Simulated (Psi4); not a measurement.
# HF (hydrogen fluoride): wB97X-D/def2-SVP (sweep point 7)

What is the vertical electron affinity of HF (hydrogen fluoride) at wB97X-D/def2-SVP (sweep point 7)? 

The results are computed with Psi4 1.11.

4 further runs of the same task are left out: 4 set aside as unsound or not needed.

### 1 Starting point

The species is HF (2 atoms), meant as a singlet with charge 0. As SMILES, `F`. Geometry: relaxed at PBE0-D4/def2-TZVP.

Bond lengths: F1–H2 0.920 Å.

### 2 A single-point energy at wB97X-D/def2-SVP (sweep point 7)

job.in

```
memory 1600 MB

molecule molecule1 {
  F     -0.390000     0.144600    -0.196400
  H      0.390000    -0.144600     0.196400
  symmetry c1
}

set {
  basis def2-SVP
  reference rks
  puream true
  scf_type pk
  dft_radial_points 150
  dft_spherical_points 974
}

energy('wb97x-d')
print_variables()
```

On the command line:

```
$ psi4 -i job.in -o job.out -n 1
```

job.out:

```text
[...]
  Running in c1 symmetry.
[...]
  Nuclear repulsion =    5.176952311050555
[...]
  Multiplicity = 1
[...]
  Nalpha       = 5
  Nbeta        = 5
[...]
    Number of basis functions: 19
[...]
   @RKS iter   1:  -100.28095845030825   -2.40659e-01   1.99409e-02 ADIIS/DIIS
[...]
   @RKS iter   7:  -100.32965183035778   -9.54117e-10   1.98747e-07 DIIS
[...]
    Orbital Energies [Eh]
    ---------------------
    Doubly Occupied:
       1A    -24.782531     2A     -1.257906     3A     -0.614802
       4A     -0.477224     5A     -0.477224
[...]
  @RKS Final Energy:  -100.32965183035778
   => Energetics <=
    Nuclear Repulsion Energy =              5.1769523110505551
    One-Electron Energy =                -150.5663562785654221
    Two-Electron Energy =                  52.7190174004780872
    DFT Exchange-Correlation Energy =      -7.6592646574578227
    Empirical Dispersion Energy =          -0.0000006058631474
    VV10 Nonlocal Energy =                  0.0000000000000000
    Total Energy =                       -100.3296518303577614
[...]
 Multipole Moments:
 ------------------------------------------------------------------------------------
     Multipole            Electronic (a.u.)      Nuclear  (a.u.)        Total (a.u.)
 ------------------------------------------------------------------------------------
 L = 1.  Multiply by 2.5417464519 to convert [e a0] to [Debye]
 Dipole X            :          0.0000000           -0.0000000            0.0000000
 Dipole Y            :          0.0000000            0.0000000            0.0000000
 Dipole Z            :         -0.1258028            0.8627082            0.7369054
 Magnitude           :                                                    0.7369054
[...]
```

It took 4.5 s on 1 thread of Intel Xeon Platinum 8488C (Sapphire Rapids), shared host; peak memory 0.38 GiB.

### 3 The doublet anion, same level

job.dat

```
memory 1600 mb

molecule molecule1 {
  -1 2
  F     -0.390000     0.144600    -0.196400
  H      0.390000    -0.144600     0.196400
  units angstrom
  symmetry c1
}

set {
  basis                def2-SVP
  reference            uks
  puream               true
  scf_type             pk
  dft_radial_points    150
  dft_spherical_points 974
  maxiter              100
}

E, wfn = energy("wb97x-d", return_wfn=True)
print_variables()
```

On the command line:

```
$ psi4 -n 1 job.dat job.out
```

job.out:

```text
[...]
  Running in c1 symmetry.
[...]
  Nuclear repulsion =    5.176952311050555
[...]
  Multiplicity = 2
[...]
  Nalpha       = 6
  Nbeta        = 5
[...]
    Number of basis functions: 19
[...]
   @UKS iter   1:  -100.08867958053179   -4.83798e-02   2.57154e-02 DIIS/ADIIS
[...]
   @UKS iter   8:  -100.17225456609931   -6.14349e-10   1.98016e-07 DIIS
[...]
   @S^2 Observed:                7.503188622E-01
[...]
    Orbital Energies [Eh]
    ---------------------
    Alpha Occupied:
       1A    -24.419040     2A     -0.908148     3A     -0.277065
       4A     -0.138041     5A     -0.138041     6A      0.187315
    Alpha Virtual:
       7A      1.018217     8A      1.518423     9A      1.544492
      10A      1.544492    11A      1.765150    12A      1.925745
      13A      1.925745    14A      2.756047    15A      3.529697
      16A      3.529697    17A      3.852096    18A      3.852096
      19A      4.679889
    Beta Occupied:
[...]
  @UKS Final Energy:  -100.17225456609931
   => Energetics <=
    Nuclear Repulsion Energy =              5.1769523110505551
    One-Electron Energy =                -153.8874076790781373
    Two-Electron Energy =                  56.3207461218293162
    DFT Exchange-Correlation Energy =      -7.7825447140378694
    Empirical Dispersion Energy =          -0.0000006058631474
    VV10 Nonlocal Energy =                  0.0000000000000000
    Total Energy =                       -100.1722545660992978
[...]
 Multipole Moments:
 ------------------------------------------------------------------------------------
     Multipole            Electronic (a.u.)      Nuclear  (a.u.)        Total (a.u.)
 ------------------------------------------------------------------------------------
 L = 1.  Multiply by 2.5417464519 to convert [e a0] to [Debye]
 Dipole X            :          0.0000000           -0.0000000            0.0000000
 Dipole Y            :         -0.0000000            0.0000000           -0.0000000
 Dipole Z            :         -2.0342948            0.8627082           -1.1715866
 Magnitude           :                                                    1.1715866
[...]
```

Run time: 6 s. Hardware: 1 thread of Intel Xeon Platinum 8488C (Sapphire Rapids), shared host; peak memory 0.38 GiB.

### 4 Results

At wB97X-D/def2-SVP (sweep point 7):

| quantity | value |
| --- | --- |
| singlet HF: total energy | -100.32965 Eh |
| singlet HF: dipole moment | 1.87 D |
| singlet HF: HOMO energy | -12.99 eV |
| singlet HF: LUMO energy | 3.79 eV |
| singlet HF: HOMO–LUMO gap | 16.78 eV |
| singlet HF: dispersion energy | 0.00 kJ/mol |
| doublet anion: total energy | -100.17225 Eh |
| doublet anion: HOMO energy (highest over α and β) | 5.10 eV |
| doublet anion: LUMO energy (lowest over α and β) | 13.82 eV |
| doublet anion: dispersion energy | 0.00 kJ/mol |
| doublet anion: ⟨S²⟩ | 0.750 |
| vertical electron affinity (to the doublet anion) | -4.283 eV |

In words: The anion lies 4.28 eV (99 kcal/mol) above the neutral: the electron isn't bound at this level, and such a value depends on the basis. Without diffuse functions anions come out too high. The HOMO (doublet anion) lies at positive energy, 5.10 eV; only total energies tell whether the electron is bound.
